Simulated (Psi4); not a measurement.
**CH4FSi (SMILES C[SiH]F) at U-wB97X-V/aug-cc-pVDZ**

What is the vertical electron affinity of CH4FSi at U-wB97X-V/aug-cc-pVDZ? 

The results are computed with Psi4 1.11.

1 further run of the same task is left out (set aside as unsound or not needed). Runs told in other sessions of the task aren't counted.

## (1) The structure to begin with

CH4FSi: 7 atoms, total charge 0, spin state doublet. As SMILES, `C[SiH]F`. The shape is that of a PBE0-D4/def2-TZVP optimisation.

Bond lengths: C1–Si2 1.864 Å, Si2–F3 1.609 Å, C1–H4 1.091 Å, C1–H5 1.093 Å, C1–H6 1.094 Å, Si2–H7 1.494 Å. Angles: C1–Si2–F3 108.7°, C1–Si2–H7 111.7°, F3–Si2–H7 106.7°, Si2–C1–H4 111.5°, Si2–C1–H5 109.9°, Si2–C1–H6 110.0°, H4–C1–H5 108.4°, H4–C1–H6 108.5°, H5–C1–H6 108.5°.

## (2) The energy at U-wB97X-V/aug-cc-pVDZ

Contents of input.json:

```json
{
 "schema_name": "qcschema_input",
 "schema_version": 1,
 "molecule": {
  "schema_name": "qcschema_molecule",
  "schema_version": 2,
  "symbols": ["C", "Si", "F", "H", "H", "H", "H"],
  "geometry": [-1.23493602, 0.73604833, -0.56313839, 1.73363475, -1.12268629, -0.19672049, 1.21074753, -3.42569552, 1.71889488, -2.73046528, -0.39268509, -1.42504247, -0.88854922, 2.38275567, -1.76065783, -1.89104893, 1.3951848, 1.28425787, 3.80080615, 0.4270781, 0.94240642],
  "molecular_charge": 0,
  "molecular_multiplicity": 2,
  "fix_symmetry": "c1"
 },
 "driver": "energy",
 "model": {
  "method": "wb97x-v",
  "basis": "aug-cc-pVDZ"
 },
 "keywords": {
  "reference": "uks",
  "puream": true,
  "e_convergence": 1e-09,
  "d_convergence": 1e-08,
  "scf_type": "pk",
  "dft_radial_points": 99,
  "dft_spherical_points": 590,
  "maxiter": 100
 }
}
```

On the command line:

```
$ psi4 --qcschema input.json -n 1 --memory 2200MB
```

stdout:

```text
[...]
  Running in c1 symmetry.
[...]
  Nuclear repulsion =  106.882452003914793
[...]
  Multiplicity = 2
[...]
  Nalpha       = 17
  Nbeta        = 16
[...]
    Number of basis functions: 109
[...]
   @UKS iter   1:  -429.60103594098535   -5.41132e-01   5.55083e-03 ADIIS/DIIS
[...]
   @UKS iter  12:  -429.77579460476738   -3.51861e-11   9.25101e-09 DIIS
[...]
   @S^2 Observed:                7.513095583E-01
[...]
    Orbital Energies [Eh]
    ---------------------
    Alpha Occupied:
       1A    -66.202405     2A    -24.774487     3A    -10.283627
       4A     -5.435510     5A     -3.788383     6A     -3.786739
       7A     -3.782843     8A     -1.317212     9A     -0.849705
      10A     -0.662949    11A     -0.568794    12A     -0.560317
      13A     -0.543084    14A     -0.526099    15A     -0.514536
      16A     -0.435869    17A     -0.304613
    Alpha Virtual:
      18A      0.034548    19A      0.048504    20A      0.052253
      21A      0.056629    22A      0.077600    23A      0.081452
      24A      0.087435    25A      0.125732    26A      0.132385
[...]
  @UKS Final Energy:  -429.77579460476738
   => Energetics <=
    Nuclear Repulsion Energy =            106.8824520039147927
    One-Electron Energy =                -806.3028902754933824
    Two-Electron Energy =                 297.3092434590660105
    DFT Exchange-Correlation Energy =     -27.8004877754738970
    Empirical Dispersion Energy =           0.0000000000000000
    VV10 Nonlocal Energy =                  0.1358879832191585
    Total Energy =                       -429.7757946047673840
  UHF NO Occupations:
  HONO-2 :   15  A 1.9999180
  HONO-1 :   16  A 1.9995276
[...]
 Multipole Moments:
 ------------------------------------------------------------------------------------
     Multipole            Electronic (a.u.)      Nuclear  (a.u.)        Total (a.u.)
 ------------------------------------------------------------------------------------
 L = 1.  Multiply by 2.5417464519 to convert [e a0] to [Debye]
 Dipole X            :          2.4926246           -2.7379416           -0.2453171
 Dipole Y            :         -4.9876557            5.5794419            0.5917862
 Dipole Z            :          1.4986960           -1.7976209           -0.2989249
 Magnitude           :                                                    0.7069282
[...]
```

The result, in JSON:

```text
{
 "driver": "energy",
 "model": {
  "method": "wb97x-v",
  "basis": "aug-cc-pVDZ"
 },
 "success": true,
 "return_result": -429.7757946047674,
 "properties": {
  "calcinfo_nbasis": 109,
  "calcinfo_nmo": 109,
  "calcinfo_nalpha": 17,
  "calcinfo_nbeta": 16,
  "calcinfo_natom": 7,
  "nuclear_repulsion_energy": 106.88245200391479,
  "return_energy": -429.7757946047674,
  "scf_one_electron_energy": -806.3028902754934,
  "scf_two_electron_energy": 297.309243459066,
  "scf_vv10_energy": 0.13588798321915851,
  "scf_xc_energy": -27.800487775473897,
  "scf_dipole_moment": [-0.24531707690494464, 0.5917861570813905, -0.2989249399238767],
  "scf_total_energy": -429.7757946047674,
  "scf_iterations": 12
 }
}
```

Run time: 92 s. Hardware: 1 thread of Intel Xeon 6975P-C (Granite Rapids), shared host; peak memory 1.1 GiB.

## (3) The singlet anion, same level

Contents of calc.py:

```python
import psi4

psi4.set_memory(2200000000)
psi4.set_num_threads(1)
psi4.set_output_file('psi4.out', False)

m = psi4.geometry("""
-1 1
C     -0.653500     0.389500    -0.298000
Si     0.917400    -0.594100    -0.104100
F      0.640700    -1.812800     0.909600
H     -1.444900    -0.207800    -0.754100
H     -0.470200     1.260900    -0.931700
H     -1.000700     0.738300     0.679600
H      2.011300     0.226000     0.498700
symmetry c1
""")

psi4.set_options({
    'basis': 'aug-cc-pVDZ',
    'reference': 'rks',
    'puream': True,
    'e_convergence': 1e-09,
    'd_convergence': 1e-08,
    'scf_type': 'pk',
    'dft_radial_points': 99,
    'dft_spherical_points': 590,
})

result, w = psi4.energy("wb97x-v", return_wfn=True)
print('E =', round(result, 9))
for k, v in sorted(psi4.core.scalar_variables().items()):
    print(f'{k:45s} {v:18.10f}')
```

On the command line:

```
$ python calc.py
```

psi4.out:

```text
[...]
  Running in c1 symmetry.
[...]
  Nuclear repulsion =  106.882451970993884
[...]
  Multiplicity = 1
[...]
  Nalpha       = 17
  Nbeta        = 17
[...]
    Number of basis functions: 109
[...]
   @RKS iter   1:  -429.54624993451836   -4.86346e-01   6.24383e-03 DIIS/ADIIS
[...]
   @RKS iter  14:  -429.79616003118900   -1.42109e-11   4.32177e-09 DIIS
[...]
    Orbital Energies [Eh]
    ---------------------
    Doubly Occupied:
       1A    -65.946081     2A    -24.563125     3A    -10.091592
       4A     -5.180873     5A     -3.534158     6A     -3.530191
       7A     -3.527349     8A     -1.107789     9A     -0.656879
      10A     -0.446747    11A     -0.363852    12A     -0.355397
      13A     -0.337949    14A     -0.333497    15A     -0.314390
      16A     -0.224492    17A     -0.029391
[...]
  @RKS Final Energy:  -429.79616003118900
   => Energetics <=
    Nuclear Repulsion Energy =            106.8824519709938841
    One-Electron Energy =                -813.4892230718320434
    Two-Electron Energy =                 304.5622777096752429
    DFT Exchange-Correlation Energy =     -27.8898603647207288
    Empirical Dispersion Energy =           0.0000000000000000
    VV10 Nonlocal Energy =                  0.1381937246946270
    Total Energy =                       -429.7961600311890038
[...]
 Multipole Moments:
 ------------------------------------------------------------------------------------
     Multipole            Electronic (a.u.)      Nuclear  (a.u.)        Total (a.u.)
 ------------------------------------------------------------------------------------
 L = 1.  Multiply by 2.5417464519 to convert [e a0] to [Debye]
 Dipole X            :          1.5812296           -2.7379416           -1.1567120
 Dipole Y            :         -5.0874304            5.5794419            0.4920115
 Dipole Z            :          3.0565982           -1.7976210            1.2589772
 Magnitude           :                                                    1.7790676
[...]
```

On the terminal:

```text
E = -429.796160031
CURRENT ENERGY                                   -429.7961600312
CURRENT REFERENCE ENERGY                         -429.7961600312
DD SOLVATION ENERGY                                 0.0000000000
DFT FUNCTIONAL TOTAL ENERGY                      -429.7961600312
DFT TOTAL ENERGY                                 -429.7961600312
DFT VV10 ENERGY                                     0.1381937247
DFT XC ENERGY                                     -27.8898603647
GRID ELECTRONS ALPHA                               17.0000025619
GRID ELECTRONS BETA                                17.0000025619
GRID ELECTRONS TOTAL                               34.0000051238
NUCLEAR REPULSION ENERGY                          106.8824519710
ONE-ELECTRON ENERGY                              -813.4892230718
PCM POLARIZATION ENERGY                             0.0000000000
PE ENERGY                                           0.0000000000
SCF ITERATION ENERGY                             -429.7961600312
SCF ITERATIONS                                     14.0000000000
SCF TOTAL ENERGY                                 -429.7961600312
TWO-ELECTRON ENERGY                               304.5622777097
XC GRID RADIAL POINTS                              99.0000000000
XC GRID SPHERICAL POINTS                          590.0000000000
XC GRID TOTAL POINTS                           393596.0000000000
```

Run time: 99 s. Hardware: 1 thread of Intel Xeon 6975P-C (Granite Rapids), shared host; peak memory 1.1 GiB.

## (4) What came out

At U-wB97X-V/aug-cc-pVDZ:

| quantity | value |
| --- | --- |
| doublet CH4FSi: total energy | -429.77579 Eh |
| doublet CH4FSi: dipole moment | 1.80 D |
| doublet CH4FSi: HOMO energy (highest over α and β) | -8.29 eV |
| doublet CH4FSi: LUMO energy (lowest over α and β) | -0.52 eV |
| doublet CH4FSi: ⟨S²⟩ | 0.751 |
| singlet anion: total energy | -429.79616 Eh |
| singlet anion: HOMO energy | -0.80 eV |
| singlet anion: LUMO energy | 3.93 eV |
| singlet anion: HOMO–LUMO gap (to an unbound level, set by the basis) | 4.73 eV |
| vertical electron affinity (to the singlet anion) | 0.554 eV |

At fixed nuclei the extra electron is bound by 0.55 eV (12.8 kcal/mol).
